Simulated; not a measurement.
## Structure relaxation of Co3P

These are results of an electronic-structure code, DFT PBE, scalar-relativistic, plane waves, PAW, not measurements.

The start puts Co3P on the Cu3Au (L1_2) structure type (Pm-3m, No. 221), with P in place of Au, Co in place of Cu, at a guessed volume.

The final relaxation ran on this input, with the default PAW datasets:

```yaml
crystal:
  lattice:
    - [3.4451984456, 0.0, 0.0]
    - [0.0, 3.4451984456, 0.0]
    - [0.0, 0.0, 3.4451984456]
  atoms:
    - { symbol: Co, position: [0.0, 0.5, 0.5] }
    - { symbol: Co, position: [0.5, 0.0, 0.5] }
    - { symbol: Co, position: [0.5, 0.5, 0.0] }
    - { symbol: P, position: [0.0, 0.0, 0.0] }
basis:
  ecutwfc: 420
kpoints:
  mp_grid: { grid: [14, 14, 14] }
hamiltonian:
  xc: pbe
scf:
  occupations: { method: gaussian, width: 0.1 }
output:
  forces: true
  stress: true
  eigenvalues: true
relax:
  adjacent_minimum: "off"
  f_tol: 0.01
  max_steps: 80
  cell: { stress_tol: 0.05 }
```

Launched as:

```bash
dft run input.yaml --threads 1 --pin off --max-ram 2560MiB --backend cpu --events-out ev --progress --plain --runs-dir out
```

The run took 18 s on 1 thread of Intel(R) Xeon(R) Platinum 8259CL CPU @ 2.50GHz (Skylake/Cascade Lake), with other jobs on the host, peak memory 0.48 GiB.

End of the output:

```
SCF converged after 8 iterations
Free energy (F): -16134.975314 eV
Harris-Foulkes:  -16134.975314 eV  (|F-HF|=1.82e-12)
Internal energy: -16134.961297 eV  (E = F + TS)
E sigma→0 (E₀):  -16134.968305 eV
Entropy (-TS):   -0.014017 eV (-3.504 meV/atom)
Fermi energy:    19.274047 eV
--- Per-component energies (eV) ---
  E_band       = -639.775922
  E_kinetic    = 1444.034610
  E_local      = -9271.930644  (includes V_loc(G=0)·N_el)
  E_nonlocal   = 1398.585539
  E_hartree    = 3975.974818
  E_xc         = -543.046129
  E_vxc        = -682.714641  (∫ρ·V_xc dr)
  E_paw        = -5117.775271  (= ΣΔE_a)
  E_vpaw       = -1479.700619  (= ΣTr[D̂ρ^β])
  E_aug_tail   = 0.000188  (compensation charges beyond the density's cutoff)
  E_ewald      = -8020.804408
  E_smearing   = -0.014017  (= −TS)
  E_closure    = 0.000000  (closes the sum)
  Σ components = -16134.975314   (vs F -16134.975314, Δ=0.00e0)
--- Forces (eV/Å), atoms counted from 1 ---
  atom   1  Co     0.00000000     0.00000000     0.00000000
  atom   2  Co     0.00000000     0.00000000     0.00000000
  atom   3  Co     0.00000000     0.00000000     0.00000000
  atom   4  P      0.00000000     0.00000000     0.00000000
  max |Σ_I F_I| component: 3.85e-28 eV/Å
--- Stress (GPa, compression-positive) ---
       -0.008607       0.000000       0.000000
        0.000000      -0.008607       0.000000
        0.000000       0.000000      -0.008607
  P = ⅓ Tr σ = -0.0086 GPa (-0.086 kbar)
--- Relaxed structure (1 steps of the walk, 1 accepted, 1 SCFs on fresh bases) ---
  F+E_penalty+E_count = -16134.97531352 eV   max|allowed force component| = 9.848e-29 eV/Å   (the final SCF, on the basis selected at the relaxed cell)
  cell:  # Å, volume = 40.8924 Å³
    - [3.445198, 0.0, 0.0]
    - [0.0, 3.445198, 0.0]
    - [0.0, 0.0, 3.445198]
  atoms:
    - { symbol: Co, position: [0.0, 0.5, 0.5] }
    - { symbol: Co, position: [0.5, 0.0, 0.5] }
    - { symbol: Co, position: [0.5, 0.5, 0.0] }
    - { symbol: P, position: [0.0, 0.0, 0.0] }
```

Absolute energies hang on the potentials; compare differences alone.

The result has space group Pm-3m (No. 221). Co is coordinated by 4 P at 2.44 Å and 8 Co at 2.44 Å; around P lie 12 Co at 2.44 Å.

Against the elements it lies at -0.21 eV/atom. Formation energies are uncorrected and refer to the elements' standard structures at the same level.

The k mesh leaves about 4 meV/atom of noise in metals.

A later test with randomly moved atoms came back to it.